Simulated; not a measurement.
Geometry optimisation, RKS PBE/STO-3G.

Input:

```yaml
crystal:
  periodic: [false, false, false]
  atoms:
    - { symbol: C, position_ang: [0.76, -1.8323, -0.125] }
    - { symbol: "N", position_ang: [-0.3795, -0.8196, -0.2471] }
    - { symbol: C, position_ang: [-0.0455, 0.3859, 0.0519] }
    - { symbol: C, position_ang: [-0.906, 1.5466, 0.0169] }
    - { symbol: Cl, position_ang: [-0.352, 2.7226, -1.1474] }
    - { symbol: Cl, position_ang: [-1.0816, 2.2437, 1.6474] }
    - { symbol: H, position_ang: [0.3629, -2.7749, -0.41] }
    - { symbol: H, position_ang: [1.5732, -1.5235, -0.8227] }
    - { symbol: H, position_ang: [1.092, -1.8317, 0.932] }
    - { symbol: H, position_ang: [1.0254, 0.6166, 0.4021] }
    - { symbol: H, position_ang: [-1.9835, 1.2095, -0.2775] }
basis:
  gaussian: { orbitals: STO-3G }
hamiltonian:
  xc: pbe
relax:
  f_tol: 0.015
  max_steps: 40
```

Command:

```bash
$ dft run input.yaml --threads 1 --pin off --max-ram 2048MiB --backend cpu --events-out ev --progress --plain --runs-dir out
```

Task: Where does it end, and by what steps?

Result: The forces met the threshold. The force dipped under the threshold on the way, but the program's further checks kept it going. Limits of this set-up: minimal basis. After 23 steps the energy has fallen by 0.765 eV; H9 moved furthest, 0.86 Å.

```csv
step,energy less start (eV),largest force component (eV/Å),accepted
0,0.0000,5.324,yes
1,-0.6013,1.960,yes
2,-0.6719,0.442,yes
3,-0.6872,0.364,yes
4,-0.6988,0.158,yes
5,-0.6993,0.126,yes
6,-0.6991,0.147,no
7,-0.7007,0.014,yes
8,-0.7008,0.008,yes
9,-0.7009,0.019,yes
10,-0.6892,0.557,no
11,-0.7019,0.053,yes
12,-0.7036,0.174,yes
13,-0.7025,0.423,no
14,-0.7085,0.156,yes
15,-0.7167,0.152,yes
16,-0.7202,0.333,yes
17,-0.7470,0.138,yes
18,-0.7589,0.152,yes
19,-0.7572,0.335,no
20,-0.7630,0.104,yes
21,-0.7636,0.211,yes
22,-0.7648,0.092,yes
23,-0.7654,0.010,yes
```

```xyz
11
Properties=species:S:1:pos:R:3
C 0.744 -1.855 -0.061
N -0.382 -0.819 -0.045
C 0.080 0.421 0.020
C -0.962 1.547 0.046
Cl -0.731 2.658 -1.426
Cl -0.815 2.509 1.629
H 0.627 -2.460 -0.985
H 1.766 -1.419 -0.025
H 0.592 -2.527 0.810
H 1.149 0.743 0.060
H -2.003 1.144 -0.002
```

Whether the end is a true minimum wasn't checked by a vibrational analysis.

Time of the run: 64 s on 1 thread of Arm Neoverse V2, on a shared host, peak memory 0.13 GiB.
